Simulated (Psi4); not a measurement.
Psi4 was given this input:
```
memory 2 GB

molecule {
2 1
  C    -0.01298196    0.00392095   -1.25022897
  Si    0.00669850   -0.00202315    0.64510011
  H    -0.01147190   -1.00712268   -1.64830101
  H    -0.89650587    0.50641306   -1.63436438
  H     0.85673226    0.51618733   -1.65253877
  H     0.00413621    1.37681588    1.13946736
  H    -1.17977102   -0.70041180    1.14524608
  H     1.21099302   -0.68708334    1.12046299
}

set basis 3-21g

energy('b3lyp')
print_variables()
```

Problem. What does this run give for the nuclear repulsion energy, total energy, number of basis functions?

Solution. 
```json
{
  "nuclear_repulsion_energy": "62.7681 Eh",
  "total_energy": "-328.3157 Eh",
  "number_of_basis_functions": "34"
}
```
